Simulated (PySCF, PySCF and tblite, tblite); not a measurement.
# C₄H₃NO: conformers and averaged spectra

Aim: find the conformers of C₄H₃NO (`C=CC(=O)C#N`), weigh them, and average their properties.

Computed with tblite 0.8.0 (tight binding) and PySCF 2.14.0 (DFT, with response routines of our own); each step states its level. Atoms count from 0 throughout.

## 1. The starting structure

9 atoms, charge 0, multiplicity 1; geometry from: MMFF94s geometry.

Bonds of the start (Å): C0–C1 1.33, C0–H6 1.09, C0–H7 1.09, C1–C2 1.50, C1–H8 1.08, C2–C4 1.45, C2–O3 1.22, C4–N5 1.16.

## 2. GFN2-xTB relaxation, conformer 1

Job settings and geometry (Å):

```
{"job": {"xc": "GFN2-xTB", "basis": "xTB", "kind": "relax"}, "charge": 0, "multiplicity": 1}
C     -1.140600     0.800800     0.472500
C     -0.740100    -0.432400     0.176000
C      0.696800    -0.835900    -0.017000
O      0.938900    -1.999800    -0.288900
C      1.770600     0.131800     0.086200
N      2.607600     0.931900     0.163200
H     -0.475000     1.651900     0.580800
H     -2.202400     1.011300     0.612700
H     -1.442300    -1.253700     0.085600
```

Run with:

```bash
OMP_NUM_THREADS=1 python ens_run.py task.json out
```

This one command runs the whole study; its stages follow in the order run.

What it wrote:

```text
step      E/eV     max force
  0    -461.73162    2.010
  1    -461.66192    6.492
  2    -461.78445    0.643
  3    -461.79404    0.628
  4    -461.80601    0.316
  5    -461.81416    0.154
  6    -461.81557    0.170
  7    -461.81797    0.132
  8    -461.81951    0.124
  9    -461.82118    0.147
 10    -461.82269    0.161
 11    -461.82481    0.152
 12    -461.82739    0.159
 13    -461.82996    0.155
 14    -461.83184    0.116
 15    -461.83320    0.105
 16    -461.83432    0.102
 17    -461.83518    0.079
 18    -461.83583    0.075
 19    -461.83642    0.070
 20    -461.83699    0.084
 21    -461.83746    0.068
 22    -461.83776    0.051
 23    -461.83795    0.044
 24    -461.83809    0.037
 25    -461.83809    0.037
 26    -461.83815    0.028
 27    -461.83824    0.090
 28    -461.83827    0.118
 29    -461.83835    0.042
 30    -461.83842    0.026
 31    -461.83847    0.029
 32    -461.83849    0.016
 33    -461.83851    0.016
 34    -461.83853    0.016
 35    -461.83854    0.012
 36    -461.83855    0.009
 37    -461.83856    0.012
 38    -461.83856    0.010
 39    -461.83857    0.006
 40    -461.83857    0.006
 41    -461.83858    0.006
 42    -461.83858    0.005
 43    -461.83858    0.003
```

Relaxing gained 0.107 eV and moved the atoms by 0.10 Å on average (rms).

**GFN2-xTB relaxation, conformer 2**

Job settings and geometry (Å):

```
{"job": {"xc": "GFN2-xTB", "basis": "xTB", "kind": "relax"}, "charge": 0, "multiplicity": 1}
C     -1.647300     0.009800    -0.130400
C     -0.386400    -0.368200    -0.283500
C      0.749000     0.406400     0.327500
O      0.539500     1.442200     0.961300
C      2.097600    -0.073200     0.132100
N      3.161700    -0.493900    -0.062700
H     -1.923800     0.910900     0.423100
H     -2.459200    -0.558000    -0.563500
H     -0.117600    -1.270000    -0.829100
```

What it wrote:

```text
step      E/eV     max force
  0    -461.72957    1.996
  1    -461.64517    6.557
  2    -461.77653    1.241
  3    -461.77802    1.480
  4    -461.79915    0.378
  5    -461.80489    0.299
  6    -461.81225    0.289
  7    -461.81456    0.188
  8    -461.81583    0.111
  9    -461.81692    0.136
 10    -461.81785    0.112
 11    -461.81831    0.063
 12    -461.81882    0.104
 13    -461.81948    0.161
 14    -461.82019    0.155
 15    -461.82076    0.083
 16    -461.82120    0.062
 17    -461.82157    0.078
 18    -461.82187    0.074
 19    -461.82209    0.050
 20    -461.82228    0.049
 21    -461.82245    0.049
 22    -461.82259    0.050
 23    -461.82269    0.031
 24    -461.82269    0.031
 25    -461.82273    0.033
 26    -461.82279    0.065
 27    -461.82280    0.084
 28    -461.82285    0.026
 29    -461.82290    0.023
 30    -461.82300    0.058
 31    -461.82307    0.058
 32    -461.82312    0.027
 33    -461.82315    0.015
 34    -461.82317    0.022
 35    -461.82319    0.017
 36    -461.82320    0.011
 37    -461.82321    0.012
 38    -461.82322    0.017
 39    -461.82323    0.014
 40    -461.82324    0.007
 41    -461.82324    0.010
 42    -461.82325    0.016
 43    -461.82326    0.017
 44    -461.82326    0.010
 45    -461.82327    0.009
 46    -461.82327    0.015
 47    -461.82328    0.014
 48    -461.82328    0.007
 49    -461.82328    0.002
```

The energy fell by 0.094 eV, and the atoms moved 0.06 Å (root mean square).

## 3. DFT optimisation, conformer 1: PBE0-D3(BJ)/def2-SVP

Job settings and geometry (Å):

```
{"job": {"kind": "geom", "xc": "PBE0", "basis": "def2-SVP", "d3": "d3bj", "grid": 1, "maxiter": 40}, "charge": 0, "multiplicity": 1}
C     -1.081527     0.793374     0.464955
C     -0.730218    -0.456269     0.180695
C      0.661140    -0.886014    -0.031741
O      0.991609    -2.019367    -0.293194
C      1.651984     0.177059     0.097696
N      2.446728     0.994622     0.194634
H     -0.353760     1.583940     0.559405
H     -2.112584     1.067764     0.613074
H     -1.459810    -1.249114     0.085681
```

What it wrote:

```text
step   0  E = -283.60907691  max force = 0.024538
step   1  E = -283.61044387  max force = 0.002888
step   2  E = -283.61049617  max force = 0.001462
step   3  E = -283.61052264  max force = 0.000861
step   4  E = -283.61052916  max force = 0.001065
step   5  E = -283.61053451  max force = 0.000724
step   6  E = -283.61053625  max force = 0.000649
step   7  E = -283.61053794  max force = 0.000071
optimisation converged
```

Run time: 24 s. Hardware: 1 thread of Arm Neoverse V2, shared host; peak memory 0.41 GiB.

Gain 0.040 eV; displacement 0.03 Å root mean square.

## 4. DFT optimisation, conformer 2: PBE0-D3(BJ)/def2-SVP

Job settings and geometry (Å):

```
{"job": {"kind": "geom", "xc": "PBE0", "basis": "def2-SVP", "d3": "d3bj", "grid": 1, "maxiter": 40}, "charge": 0, "multiplicity": 1}
C     -1.629528    -0.002567    -0.139592
C     -0.354383    -0.356408    -0.262226
C      0.713663     0.458993     0.349759
O      0.543981     1.472318     0.985907
C      2.040143    -0.093043     0.105932
N      3.070849    -0.546344    -0.098263
H     -1.894684     0.886894     0.410511
H     -2.431386    -0.574734    -0.573369
H     -0.045092    -1.239116    -0.803840
```

What it wrote:

```text
step   0  E = -283.60698879  max force = 0.031078
step   1  E = -283.60859502  max force = 0.003435
step   2  E = -283.60852084  max force = 0.002562
step   3  E = -283.60863900  max force = 0.000463
step   4  E = -283.60865015  max force = 0.000423
optimisation converged
```

It took 15 s on 1 thread of Arm Neoverse V2, shared host; peak memory 0.41 GiB.

Gain 0.045 eV; displacement 0.05 Å root mean square.

## 5. Shieldings, conformer 1: PBE0/pcSseg-1 in chloroform

Job settings and geometry (Å):

```
{"job": {"xc": "PBE0", "basis": "pcSseg-1", "solvent": "chloroform", "kind": "nmr", "pop": true}, "charge": 0, "multiplicity": 1}
C     -1.056941     0.873284     0.570590
C     -0.697654    -0.362301     0.205101
C      0.691877    -0.752665    -0.082241
O      1.030149    -1.862724    -0.409563
C      1.712769     0.314590     0.047537
N      2.533890     1.125654     0.135338
H     -0.317939     1.674331     0.676354
H     -2.100404     1.122799     0.776542
H     -1.419972    -1.175700     0.093506
```

What it wrote:

```text
coarse grid: 8352 points
cycle   1  E = -283.6133977676  dE =  8.954e-01  |g| = 8.178e-01  |ddm| = 2.916e+00
cycle   2  E = -283.1166404122  dE =  4.968e-01  |g| = 1.798e+00  |ddm| = 2.140e+00
cycle   3  E = -283.7457186313  dE = -6.291e-01  |g| = 1.033e-01  |ddm| = 1.600e+00
cycle   4  E = -283.7473684094  dE = -1.650e-03  |g| = 6.736e-02  |ddm| = 1.132e-01
cycle   5  E = -283.7482822068  dE = -9.138e-04  |g| = 2.578e-02  |ddm| = 5.306e-02
cycle   6  E = -283.7484108972  dE = -1.287e-04  |g| = 6.628e-03  |ddm| = 2.054e-02
cycle   7  E = -283.7484200129  dE = -9.116e-06  |g| = 2.330e-03  |ddm| = 5.664e-03
final grid: 83152 points
cycle   8  E = -283.7940118872  dE =  7.516e-06  |g| = 1.393e-02  |ddm| = 2.438e-02
cycle   9  E = -283.7938914502  dE =  1.204e-04  |g| = 2.848e-02  |ddm| = 3.145e-02
cycle  10  E = -283.7940507706  dE = -1.593e-04  |g| = 1.216e-03  |ddm| = 2.186e-02
cycle  11  E = -283.7940510982  dE = -3.276e-07  |g| = 2.753e-04  |ddm| = 9.325e-04
cycle  12  E = -283.7940511129  dE = -1.467e-08  |g| = 1.438e-04  |ddm| = 2.733e-04
cycle  13  E = -283.7940511167  dE = -3.792e-09  |g| = 5.546e-05  |ddm| = 1.143e-04
cycle  14  E = -283.7940511173  dE = -6.412e-10  |g| = 1.830e-05  |ddm| = 4.464e-05
converged SCF energy = -283.7940511173

GIAO shielding tensors (ppm)
atom      isotropic    diamagn.    paramagn.     s11        s22        s33       span
  0 C       29.056     255.998    -226.942    -99.829     15.664    171.333    271.162
  1 C       39.366     256.557    -217.191    -59.991     39.401    138.688    198.679
  2 C       10.822     246.974    -236.152    -95.428     49.159     78.734    174.163
  3 O     -328.826     397.610    -726.436   -916.351   -422.401    352.273   1268.624
  4 C       67.174     262.442    -195.267    -49.170    -38.093    288.785    337.955
  5 N      -36.993     338.977    -375.971   -189.461   -187.999    266.481    455.942
  6 H       23.878      30.743      -6.865     20.511     23.903     27.219      6.708
  7 H       23.874      28.030      -4.156     21.094     24.116     26.412      5.318
  8 H       24.530      30.026      -5.496     22.928     23.459     27.204      4.276
```

Wall time 10 s (1 thread of Arm Neoverse V2, shared host); peak memory 0.56 GiB.

This run: HOMO -8.81 eV, LUMO -2.91 eV; dipole 4.89 D.

Orbitals, density, ELF and potential are computed afterwards from the orbital file.

Frontier orbitals at PBE0/pcSseg-1, with the share of their density that lies nearest to each atom:

```tsv
orbital	energy (eV)	lies on
HOMO	-8.81	O3 69 %; C1, C4 about 8 % each
LUMO	-2.91	C2 27 %; O3 25 %; C0 18 %
```

ELF in a plane through or near 9 of the atoms.

Ten even steps from '0' (0.00) to '9' (1.00):
```
0000000000000000000000000000
0000000000000000000000000000
0000000000000000000000000000
0000000124553000000000000000
0000002678887103899300000000
0000025895486007999830000000
0000025894175129999830000000
0000002567843667999400000000
0000000013383968253000000000
0000011248845861474356400000
0000235745473027634999960000
0001356862163026343999971000
0003577458862179976899940000
0004798327730299995357500000
0004799987520189984000000000
0002589987510039951000000000
0000035552100000000000000000
0000000000000000000000000000
0000000000000000000000000000
0000000000000000000000000000
```
The map spans 9.9 Å across and 8.8 Å up, centred on the molecule. Atoms in the plane (x, y in Å): C0 (1.3, -0.6), C1 (0.6, 0.6), C2 (-0.8, 0.7), O3 (-1.4, 1.8), C4 (-1.6, -0.5), N5 (-2.2, -1.5), H6 (0.7, -1.5), H7 (2.4, -0.6), H8 (1.2, 1.6).

log10 of the density (e/Å³) in the same plane.

Values, 10 rows by 14 columns:
```
-4.0 -4.0 -4.0 -4.0 -4.0 -4.0 -4.0 -4.0 -4.0 -4.0 -4.0 -4.0 -4.0 -4.0
-4.0 -4.0 -4.0 -3.3 -2.4 -2.1 -2.4 -3.2 -3.4 -3.6 -4.0 -4.0 -4.0 -4.0
-4.0 -4.0 -3.2 -1.6 -0.5  0.0 -0.7 -1.7 -1.4 -1.6 -2.5 -3.8 -4.0 -4.0
-4.0 -4.0 -2.8 -1.2  0.2  1.0 -0.1 -0.6  0.1 -0.4 -1.8 -3.2 -4.0 -4.0
-4.0 -4.0 -2.7 -1.7 -0.7  0.2  0.8  0.3  0.7 -0.5 -1.6 -2.4 -3.5 -4.0
-4.0 -2.9 -1.8 -0.8  0.1  0.4 -0.4 -0.5  0.3  0.3  0.0 -1.1 -2.5 -4.0
-4.0 -2.4 -1.2  0.1  0.6  0.0 -0.9 -0.6  0.3 -0.1 -0.4 -1.3 -2.7 -4.0
-4.0 -2.5 -1.2 -0.1  0.2 -0.7 -1.6 -1.1 -0.6 -1.3 -2.0 -2.6 -3.6 -4.0
-4.0 -3.7 -2.4 -1.7 -1.6 -2.0 -2.8 -2.9 -2.7 -3.0 -3.5 -4.0 -4.0 -4.0
-4.0 -4.0 -4.0 -3.6 -3.5 -3.9 -4.0 -4.0 -4.0 -4.0 -4.0 -4.0 -4.0 -4.0
```
The map spans 9.9 Å across and 8.8 Å up, centred on the molecule. Atoms in the plane (x, y in Å): C0 (1.3, -0.6), C1 (0.6, 0.6), C2 (-0.8, 0.7), O3 (-1.4, 1.8), C4 (-1.6, -0.5), N5 (-2.2, -1.5), H6 (0.7, -1.5), H7 (2.4, -0.6), H8 (1.2, 1.6).

On the surface of density 0.002 e/bohr³ the electrostatic potential runs from -1.58 V near N5 to 1.80 V near H7.

## 6. Single-point energy, conformer 1: TPSS/def2-TZVP in chloroform

Changed since step 5:

```diff
@@ -1,2 +1,2 @@
-{"job": {"xc": "PBE0", "basis": "pcSseg-1", "solvent": "chloroform", "kind": "nmr", "pop": true}, "charge": 0, "multiplicity": 1}
+{"job": {"xc": "TPSS", "basis": "def2-TZVP", "solvent": "chloroform", "kind": "sp"}, "charge": 0, "multiplicity": 1}
 C     -1.056941     0.873284     0.570590
```

What it wrote:

```text
coarse grid: 38440 points
cycle   1  E = -284.1547352320  dE =  7.932e-01  |g| = 9.077e-01  |ddm| = 2.673e+00
cycle   2  E = -283.1376801750  dE =  1.017e+00  |g| = 2.358e+00  |ddm| = 3.716e+00
cycle   3  E = -284.2893588112  dE = -1.152e+00  |g| = 2.880e-01  |ddm| = 3.210e+00
cycle   4  E = -284.3064249437  dE = -1.707e-02  |g| = 1.377e-01  |ddm| = 2.933e-01
cycle   5  E = -284.3102466279  dE = -3.822e-03  |g| = 6.620e-02  |ddm| = 1.327e-01
cycle   6  E = -284.3113459082  dE = -1.099e-03  |g| = 2.439e-02  |ddm| = 6.356e-02
cycle   7  E = -284.3114759709  dE = -1.301e-04  |g| = 8.512e-03  |ddm| = 2.151e-02
cycle   8  E = -284.3114887138  dE = -1.274e-05  |g| = 3.867e-03  |ddm| = 7.465e-03
cycle   9  E = -284.3114922037  dE = -3.490e-06  |g| = 2.328e-04  |ddm| = 3.236e-03
final grid: 83152 points
cycle  10  E = -284.3115040793  dE =  2.284e-09  |g| = 4.869e-04  |ddm| = 2.602e-03
cycle  11  E = -284.3115037307  dE =  3.487e-07  |g| = 1.370e-03  |ddm| = 1.643e-03
cycle  12  E = -284.3115041255  dE = -3.949e-07  |g| = 1.513e-04  |ddm| = 1.179e-03
cycle  13  E = -284.3115041304  dE = -4.898e-09  |g| = 4.602e-05  |ddm| = 1.817e-04
cycle  14  E = -284.3115041309  dE = -4.222e-10  |g| = 1.354e-05  |ddm| = 2.999e-05
converged SCF energy = -284.3115041309
```

It took 16 s on 1 thread of Arm Neoverse V2, shared host; peak memory 0.7 GiB.

Key values: HOMO -7.13 eV, LUMO -3.70 eV; dipole 4.96 D.

## 7. Shieldings, conformer 2: PBE0/pcSseg-1 in chloroform

Job settings and geometry (Å):

```
{"job": {"xc": "PBE0", "basis": "pcSseg-1", "solvent": "chloroform", "kind": "nmr", "pop": false}, "charge": 0, "multiplicity": 1}
C     -1.637145    -0.021597    -0.207410
C     -0.367585    -0.415779    -0.354441
C      0.728199     0.376163     0.245178
O      0.581522     1.389382     0.883296
C      2.087274    -0.159521     0.014730
N      3.150700    -0.579883    -0.166272
H     -1.866331     0.887376     0.357001
H     -2.464751    -0.587721    -0.639790
H     -0.097261    -1.317549    -0.910859
```

What it wrote:

```text
coarse grid: 8352 points
cycle   1  E = -283.6099582097  dE =  8.927e-01  |g| = 8.224e-01  |ddm| = 2.901e+00
cycle   2  E = -283.1077145760  dE =  5.022e-01  |g| = 1.808e+00  |ddm| = 2.159e+00
cycle   3  E = -283.7439599435  dE = -6.362e-01  |g| = 9.886e-02  |ddm| = 1.622e+00
cycle   4  E = -283.7455058890  dE = -1.546e-03  |g| = 6.383e-02  |ddm| = 1.078e-01
cycle   5  E = -283.7463336056  dE = -8.277e-04  |g| = 2.390e-02  |ddm| = 5.105e-02
cycle   6  E = -283.7464427866  dE = -1.092e-04  |g| = 6.602e-03  |ddm| = 2.008e-02
cycle   7  E = -283.7464521857  dE = -9.399e-06  |g| = 1.828e-03  |ddm| = 5.483e-03
final grid: 83152 points
cycle   8  E = -283.7921459285  dE =  3.793e-06  |g| = 1.278e-02  |ddm| = 2.131e-02
cycle   9  E = -283.7920489107  dE =  9.702e-05  |g| = 2.595e-02  |ddm| = 2.957e-02
cycle  10  E = -283.7921778507  dE = -1.289e-04  |g| = 1.227e-03  |ddm| = 2.023e-02
cycle  11  E = -283.7921781974  dE = -3.467e-07  |g| = 2.607e-04  |ddm| = 9.538e-04
cycle  12  E = -283.7921782067  dE = -9.361e-09  |g| = 1.688e-04  |ddm| = 2.773e-04
cycle  13  E = -283.7921782122  dE = -5.467e-09  |g| = 4.674e-05  |ddm| = 1.250e-04
cycle  14  E = -283.7921782127  dE = -5.011e-10  |g| = 1.233e-05  |ddm| = 4.124e-05
converged SCF energy = -283.7921782127

GIAO shielding tensors (ppm)
atom      isotropic    diamagn.    paramagn.     s11        s22        s33       span
  0 C       34.179     253.456    -219.277    -90.486     13.836    179.187    269.672
  1 C       44.134     258.168    -214.035    -72.095     64.355    140.141    212.236
  2 C       13.537     246.547    -233.010    -96.236     47.872     88.975    185.211
  3 O     -298.888     399.526    -698.414   -864.286   -424.756    392.376   1256.661
  4 C       63.614     261.257    -197.643    -56.842    -40.306    287.989    344.831
  5 N      -33.589     339.025    -372.614   -197.928   -167.156    264.318    462.246
  6 H       23.856      29.391      -5.535     20.708     23.310     27.549      6.841
  7 H       24.411      28.032      -3.621     21.763     24.374     27.096      5.333
  8 H       24.374      30.826      -6.452     21.148     23.764     28.210      7.062
```

Wall time 6.7 s (1 thread of Arm Neoverse V2, shared host); peak memory 0.56 GiB.

Key values: HOMO -8.77 eV, LUMO -3.07 eV; dipole 5.04 D.

## 8. Single-point energy, conformer 2: TPSS/def2-TZVP in chloroform

Changed since step 7:

```diff
@@ -1,2 +1,2 @@
-{"job": {"xc": "PBE0", "basis": "pcSseg-1", "solvent": "chloroform", "kind": "nmr", "pop": false}, "charge": 0, "multiplicity": 1}
+{"job": {"xc": "TPSS", "basis": "def2-TZVP", "solvent": "chloroform", "kind": "sp"}, "charge": 0, "multiplicity": 1}
 C     -1.637145    -0.021597    -0.207410
```

What it wrote:

```text
coarse grid: 38440 points
cycle   1  E = -284.1492575246  dE =  7.935e-01  |g| = 9.148e-01  |ddm| = 2.659e+00
cycle   2  E = -283.1025688183  dE =  1.047e+00  |g| = 2.387e+00  |ddm| = 3.217e+00
cycle   3  E = -284.2890327339  dE = -1.186e+00  |g| = 2.734e-01  |ddm| = 2.753e+00
cycle   4  E = -284.3044728585  dE = -1.544e-02  |g| = 1.302e-01  |ddm| = 3.053e-01
cycle   5  E = -284.3075528441  dE = -3.080e-03  |g| = 6.919e-02  |ddm| = 1.279e-01
cycle   6  E = -284.3085810430  dE = -1.028e-03  |g| = 3.159e-02  |ddm| = 6.512e-02
cycle   7  E = -284.3087979867  dE = -2.169e-04  |g| = 6.681e-03  |ddm| = 2.882e-02
cycle   8  E = -284.3088072430  dE = -9.256e-06  |g| = 3.671e-03  |ddm| = 6.722e-03
cycle   9  E = -284.3088104577  dE = -3.215e-06  |g| = 2.555e-04  |ddm| = 2.535e-03
final grid: 83152 points
cycle  10  E = -284.3088494322  dE = -2.597e-08  |g| = 3.968e-04  |ddm| = 2.591e-03
cycle  11  E = -284.3088492646  dE =  1.676e-07  |g| = 9.830e-04  |ddm| = 1.057e-03
cycle  12  E = -284.3088494590  dE = -1.944e-07  |g| = 1.836e-04  |ddm| = 7.790e-04
cycle  13  E = -284.3088494660  dE = -7.051e-09  |g| = 5.460e-05  |ddm| = 2.159e-04
cycle  14  E = -284.3088494667  dE = -7.095e-10  |g| = 1.271e-05  |ddm| = 3.507e-05
converged SCF energy = -284.3088494667
```

Wall time 15 s (1 thread of Arm Neoverse V2, shared host); peak memory 0.71 GiB.

Key values: HOMO -7.13 eV, LUMO -3.86 eV; dipole 5.06 D.

## 9. Couplings, conformer 1: B3LYP/pcJ-1

Job settings and geometry (Å):

```
{"job": {"xc": "B3LYP", "basis": "pcJ-1", "kind": "j"}, "charge": 0, "multiplicity": 1}
C     -1.056941     0.873284     0.570590
C     -0.697654    -0.362301     0.205101
C      0.691877    -0.752665    -0.082241
O      1.030149    -1.862724    -0.409563
C      1.712769     0.314590     0.047537
N      2.533890     1.125654     0.135338
H     -0.317939     1.674331     0.676354
H     -2.100404     1.122799     0.776542
H     -1.419972    -1.175700     0.093506
```

What it wrote:

```text
coarse grid: 8352 points
cycle   1  E = -283.9356820142  dE =  8.719e-01  |g| = 9.116e-01  |ddm| = 2.844e+00
cycle   2  E = -283.1212312446  dE =  8.145e-01  |g| = 2.229e+00  |ddm| = 2.737e+00
cycle   3  E = -284.0950860273  dE = -9.739e-01  |g| = 1.453e-01  |ddm| = 2.144e+00
cycle   4  E = -284.0982283675  dE = -3.142e-03  |g| = 9.590e-02  |ddm| = 1.754e-01
cycle   5  E = -284.1003067861  dE = -2.078e-03  |g| = 2.661e-02  |ddm| = 8.348e-02
cycle   6  E = -284.1004711573  dE = -1.644e-04  |g| = 8.849e-03  |ddm| = 2.352e-02
cycle   7  E = -284.1004885776  dE = -1.742e-05  |g| = 3.288e-03  |ddm| = 7.686e-03
cycle   8  E = -284.1004900769  dE = -1.499e-06  |g| = 1.892e-03  |ddm| = 2.704e-03
final grid: 83152 points
cycle   9  E = -284.1589467602  dE = -9.831e-05  |g| = 8.602e-03  |ddm| = 1.666e-02
cycle  10  E = -284.1588813180  dE =  6.544e-05  |g| = 1.968e-02  |ddm| = 1.875e-02
cycle  11  E = -284.1589600885  dE = -7.877e-05  |g| = 1.855e-03  |ddm| = 1.448e-02
cycle  12  E = -284.1589606655  dE = -5.770e-07  |g| = 1.030e-03  |ddm| = 1.727e-03
cycle  13  E = -284.1589608442  dE = -1.787e-07  |g| = 5.246e-04  |ddm| = 9.221e-04
cycle  14  E = -284.1589608955  dE = -5.135e-08  |g| = 5.924e-05  |ddm| = 3.325e-04
cycle  15  E = -284.1589608963  dE = -7.236e-10  |g| = 1.955e-05  |ddm| = 4.948e-05
converged SCF energy = -284.1589608963

Indirect spin-spin couplings (Hz)
  i      j    bonds     total        FC       PSO       DSO        SD
  0 C    1 C    1     77.454    83.479   -10.071     0.145     3.902
  0 C    2 C    2      1.989     2.069     0.393    -0.005    -0.468
  0 C    3 O    3     -6.475    -1.522    -1.127     0.065    -3.890
  0 C    4 C    3     -0.399    -0.419    -0.046     0.043     0.024
  0 C    6 H    1    170.546   169.669    -0.184     0.562     0.499
  0 C    7 H    1    175.089   174.221    -0.125     0.485     0.508
  0 C    8 H    2      0.329     2.021    -1.135    -0.556    -0.001
  1 C    2 C    1     69.722    71.431    -2.874     0.285     0.879
  1 C    3 O    2     -1.987    -3.652     0.471     0.040     1.153
  1 C    4 C    2     24.431    24.322     0.147     0.033    -0.071
  1 C    5 N    3     -0.615    -0.577    -0.079     0.034     0.008
  1 C    6 H    2     -2.998    -1.035    -1.423    -0.453    -0.087
  1 C    7 H    2      0.249     2.030    -1.253    -0.490    -0.039
  1 C    8 H    1    176.688   175.497     0.012     0.821     0.359
  2 C    3 O    1     28.088    13.213    18.480    -0.073    -3.532
  2 C    4 C    1     79.106    80.001    -1.868     0.319     0.654
  2 C    5 N    2      2.872     3.556    -0.685     0.051    -0.049
  2 C    6 H    3     11.205    11.200    -0.106     0.123    -0.012
  2 C    7 H    3     17.759    17.826     0.363    -0.389    -0.042
  2 C    8 H    2      4.396     4.960    -0.428    -0.083    -0.052
  3 O    4 C    2     -4.587    -4.327    -0.101     0.020    -0.179
  3 O    5 N    3      3.686     0.287     1.773    -0.026     1.652
  3 O    6 H    4      0.713     0.777    -0.323     0.217     0.043
  3 O    7 H    4      0.729     0.451    -0.084     0.221     0.141
  3 O    8 H    3     -0.870    -1.230     0.339     0.052    -0.032
  4 C    5 N    1    -15.995    -9.109     0.111    -0.002    -6.995
  4 C    7 H    4     -0.286    -0.265     0.270    -0.263    -0.028
  4 C    8 H    3      7.816     7.692     0.447    -0.391     0.068
  5 N    7 H    5     -0.240    -0.215    -0.120     0.120    -0.025
  5 N    8 H    4     -0.408    -0.413    -0.208     0.181     0.032
  6 H    7 H    2      0.190    -0.252     3.558    -3.406     0.291
  6 H    8 H    3     19.713    19.975     2.625    -3.145     0.259
  7 H    8 H    3     11.853    12.243     0.353    -0.741    -0.002
```

Run time: 33 s. Hardware: 1 thread of Arm Neoverse V2, shared host; peak memory 0.84 GiB.

This run: HOMO -8.55 eV, LUMO -3.24 eV; dipole 4.10 D.

[end of part 1 of 2]
